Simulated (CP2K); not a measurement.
# CH2Cl2O (dichloromethanol): PM3

Aim: the vertical singlet–triplet gap of CH2Cl2O (dichloromethanol) at PM3, from 2 runs. 

The calculation is run with CP2K 2026.2.

2 further runs of the same task are left out: 1 that didn't finish, 1 set aside as unsound or not needed.

**1. The molecule**

CH2Cl2O has 6 atoms, charge 0, and is taken as a singlet. As SMILES, `OC(Cl)Cl`. The shape is that of a GFN2-xTB optimisation. This is one conformer, not always the lowest.

Bond lengths: O1–C2 1.338 Å, C2–Cl3 1.803 Å, C2–Cl4 1.801 Å, O1–H5 0.970 Å, C2–H6 1.092 Å. Angles: O1–C2–Cl3 112.3°, O1–C2–Cl4 112.3°, Cl3–C2–Cl4 107.3°, O1–C2–H6 109.2°, Cl3–C2–H6 107.8°, Cl4–C2–H6 107.8°, C2–O1–H5 111.7°.

**2. Energy and gradient at PM3**

File gas.inp:

```
&FORCE_EVAL
   METHOD Quickstep
   &DFT
      CHARGE 0
      MULTIPLICITY 1
      &QS
         METHOD PM3
         EPS_DEFAULT 1.0E-10
         &SE
            &COULOMB
               CUTOFF [angstrom] 50
               RC_RANGE [angstrom] 0
            &END COULOMB
            &EXCHANGE
               CUTOFF [angstrom] 50
               RC_RANGE [angstrom] 0
            &END EXCHANGE
         &END SE
      &END QS
      &POISSON
         PERIODIC NONE
         POISSON_SOLVER ANALYTIC
      &END POISSON
      &SCF
         SCF_GUESS ATOMIC
         EPS_SCF 1.0E-06
         MAX_SCF 80
         ADDED_MOS 8
         &DIAGONALIZATION
            ALGORITHM STANDARD
         &END DIAGONALIZATION
         &MIXING
            METHOD DIRECT_P_MIXING
            ALPHA 0.4
         &END MIXING
      &END SCF
      &PRINT
         &MOMENTS
            PERIODIC F
            REFERENCE COM
            MAX_MOMENT 1
         &END MOMENTS
         &MO ON
            ENERGIES T
            OCCUPATION_NUMBERS T
            NDIGITS 6
            &EACH
               QS_SCF 0
            &END EACH
            ADD_LAST NUMERIC
         &END MO
         &HIRSHFELD OFF
         &END HIRSHFELD
      &END PRINT
   &END DFT
   &SUBSYS
      &CELL
         ABC [angstrom] 12.5 12.7 12.2
         PERIODIC NONE
      &END CELL
      &COORD
         O      0.547310     1.007900     0.058090
         C     -0.099770    -0.141440     0.284550
         Cl     0.820650    -1.572760    -0.310150
         Cl    -1.719250    -0.182180    -0.503140
         H      0.699390     1.152570    -0.888670
         H     -0.248320    -0.264080     1.359320
      &END COORD
      &TOPOLOGY
         &CENTER_COORDINATES
         &END CENTER_COORDINATES
      &END TOPOLOGY
   &END SUBSYS
   &PRINT
      &FORCES ON
      &END FORCES
   &END PRINT
&END FORCE_EVAL
&GLOBAL
   PROJECT gas
   RUN_TYPE ENERGY_FORCE
   PRINT_LEVEL MEDIUM
&END GLOBAL
```

The run is started by

```console
OMP_NUM_THREADS=1 cp2k.psmp gas.inp > gas.out
```

Log:

```text
CP2K| version string:                                       CP2K version 2026.2
[...]
 GLOBAL| Method name                                                        CP2K
[...]
 GLOBAL| Run type                                                   ENERGY_FORCE
[...]
 *** WARNING in qs_environment.F:2210 :: More added MOs requested than     ***
 *** available. The full set of unoccupied MOs will be used. Use           ***
 *** 'ADDED_MOS -1' to always use all available MOs and to get rid of this ***
[...]
                             - Atoms:                                          6
[...]
                             - Spherical basis functions:                     18
[...]
 Number of electrons:                                                         26
[...]
     1 P_Mix/Diag. 0.40E+00    0.0     0.77476225       -35.1818225831 -3.52E+01
[...]
    18 DIIS/Diag.  0.14E-06    0.0     0.00000041       -39.5753831240 -1.79E-12
  *** SCF run converged in    18 steps ***
  Core-core repulsion energy [eV]:                           1596.30034975223384
  Core Hamiltonian energy [eV]:                             -1661.57527567200009
  Two-electron integral energy [eV]:                        -2023.25203107438824
  Electronic energy [eV]:                                   -2673.20129120919455
  Total energy [eV]:                                        -1076.90094145696048
  Atomic reference energy [eV]:                              1074.13483849084491
  Heat of formation [kcal/mol]:                               -63.78785481196503
[...]
 SE_DIPOLE| Moment [Debye]         -0.34485175      -0.62632013       0.09316095
 SE_DIPOLE| Derivative [a.u.]       0.00000000       0.00000000       0.00000000
 ENERGY| Total FORCE_EVAL ( QS ) energy [hartree]            -39.575383123982256
 FORCES| Atomic forces [hartree/bohr]
 FORCES|   Atom     x               y               z               |f|
 FORCES|      1  1.79655746E-02  3.04882759E-02 -1.66276966E-02   3.90995796E-02
 FORCES|      2 -1.35040225E-02 -2.57410747E-02 -4.50010694E-03   2.94144949E-02
 FORCES|      3 -1.12611472E-03 -8.60329090E-04 -4.03214488E-03   4.27393178E-03
 FORCES|      4  1.29013314E-04 -1.65043766E-03 -4.05246057E-03   4.37755932E-03
 FORCES|      5 -4.96640385E-03 -6.64465474E-03  1.70810619E-02   1.89889252E-02
 FORCES|      6  1.50195316E-03  4.40822029E-03  1.21313470E-02   1.29945315E-02
 FORCES| Sum     1.09634524E-15  4.99600361E-16 -4.44089210E-16
 FORCES| Total atomic force                                       1.28405164E-15
[...]
```

Wall time 0.22 s (1 thread of Arm Neoverse V2, shared host).

**3. The triplet, same level**

File run.inp:

```
&GLOBAL
   PROJECT run
   RUN_TYPE ENERGY_FORCE
   PRINT_LEVEL MEDIUM
&END GLOBAL

&FORCE_EVAL
   METHOD Quickstep
   &DFT
      MULTIPLICITY 3
      UNRESTRICTED_KOHN_SHAM T
      &QS
         METHOD PM3
         EPS_DEFAULT 1.0E-10
         &SE
            &COULOMB
               CUTOFF [angstrom] 50
               RC_RANGE [angstrom] 0
            &END COULOMB
            &EXCHANGE
               CUTOFF [angstrom] 50
               RC_RANGE [angstrom] 0
            &END EXCHANGE
         &END SE
      &END QS
      # cluster boundary conditions
      &POISSON
         PERIODIC NONE
         POISSON_SOLVER ANALYTIC
      &END POISSON
      &SCF
         SCF_GUESS ATOMIC
         EPS_SCF 1.0E-06
         MAX_SCF 40
         &OT
            MINIMIZER CG
            PRECONDITIONER FULL_SINGLE_INVERSE
         &END OT
         &OUTER_SCF
            EPS_SCF 1.0E-06
            MAX_SCF 10
         &END OUTER_SCF
      &END SCF
      &PRINT
         &MOMENTS
            PERIODIC F
            REFERENCE COM
            MAX_MOMENT 1
         &END MOMENTS
         &MO_CUBES
            NLUMO 3
            NHOMO -1
            WRITE_CUBE F
         &END MO_CUBES
         &HIRSHFELD OFF
         &END HIRSHFELD
      &END PRINT
   &END DFT
   &SUBSYS
      # vacuum box
      &CELL
         ABC 12.5 12.7 12.2
         PERIODIC NONE
      &END CELL
      &COORD
         O      0.547310     1.007900     0.058090
         C     -0.099770    -0.141440     0.284550
         Cl     0.820650    -1.572760    -0.310150
         Cl    -1.719250    -0.182180    -0.503140
         H      0.699390     1.152570    -0.888670
         H     -0.248320    -0.264080     1.359320
      &END COORD
      &TOPOLOGY
         &CENTER_COORDINATES
         &END CENTER_COORDINATES
      &END TOPOLOGY
   &END SUBSYS
   &PRINT
      &FORCES ON
      &END FORCES
   &END PRINT
&END FORCE_EVAL
```

The run is started by

```console
OMP_NUM_THREADS=1 cp2k.psmp -i run.inp -o run.out
```

Log:

```text
CP2K| version string:                                       CP2K version 2026.2
[...]
 GLOBAL| Method name                                                        CP2K
[...]
 GLOBAL| Run type                                                   ENERGY_FORCE
[...]
                             - Atoms:                                          6
[...]
                             - Spherical basis functions:                     18
[...]
 Number of electrons:                                                         14
[...]
     1 OT CG       0.80E-01    0.0     0.21732255       -36.2483493109 -3.62E+01
[...]
    33 OT CG       0.37E+00    0.0     0.00000095       -39.4462410894 -1.39E-10
  *** SCF run converged in    33 steps ***
  Core-core repulsion energy [eV]:                           1596.30034975223384
  Core Hamiltonian energy [eV]:                             -1652.19793922033182
  Two-electron integral energy [eV]:                        -2034.97843703035028
  Electronic energy [eV]:                                   -2669.68715773550730
  Total energy [eV]:                                        -1073.38680798327323
  Atomic reference energy [eV]:                              1074.13483849084491
  Heat of formation [kcal/mol]:                                17.24999466629106
[...]
 SE_DIPOLE| Moment [Debye]         -2.24725983       1.68850086       0.55403247
 SE_DIPOLE| Derivative [a.u.]       0.00000000       0.00000000       0.00000000
 *** WARNING in qs_scf_post_se.F:140 :: Printing of MO cube files not ***
 *** implemented for Semi-Empirical method.                           ***
 ENERGY| Total FORCE_EVAL ( QS ) energy [hartree]            -39.446241089515738
 FORCES| Atomic forces [hartree/bohr]
 FORCES|   Atom     x               y               z               |f|
 FORCES|      1  1.70282276E-02  3.63089164E-02 -1.13218534E-02   4.16711208E-02
 FORCES|      2 -3.56703575E-02  2.23944659E-02  9.08653097E-03   4.30865588E-02
 FORCES|      3  2.74590311E-02 -5.20655911E-02 -2.30910229E-02   6.32298941E-02
 FORCES|      4 -3.10474969E-03 -2.86917999E-03 -4.11378931E-03   5.89872249E-03
 FORCES|      5 -6.62591103E-03 -9.57033442E-03  1.82604030E-02   2.16549375E-02
 FORCES|      6  9.13759544E-04  5.80172321E-03  1.11797317E-02   1.26285925E-02
 FORCES| Sum     3.33066907E-16  4.02455846E-16 -1.11022302E-16
 FORCES| Total atomic force                                       5.34069494E-16
[...]
```

Wall time 1.2 s (1 thread of Arm Neoverse V2, shared host).

**4. Results**

At PM3:

```
                                          quantity           value
                             singlet: total energy    -39.57538 Eh
                            singlet: dipole moment          0.72 D
                              singlet: HOMO energy       -10.91 eV
                              singlet: LUMO energy        -0.15 eV
                            singlet: HOMO–LUMO gap        10.76 eV
singlet: heat of formation at this unrelaxed shape  -63.8 kcal/mol
                 singlet: largest force on an atom      2.011 eV/Å
                             triplet: total energy    -39.44624 Eh
                            triplet: dipole moment          2.86 D
triplet: heat of formation at this unrelaxed shape   17.2 kcal/mol
                 triplet: largest force on an atom      3.251 eV/Å
  vertical energy of the triplet above the singlet        3.514 eV
```

In words: At this shape the triplet lies 3.51 eV (339 kJ/mol) above the singlet. The largest force (singlet) is 2.01 eV/Å: the shape isn't a stationary point for this species at this level.
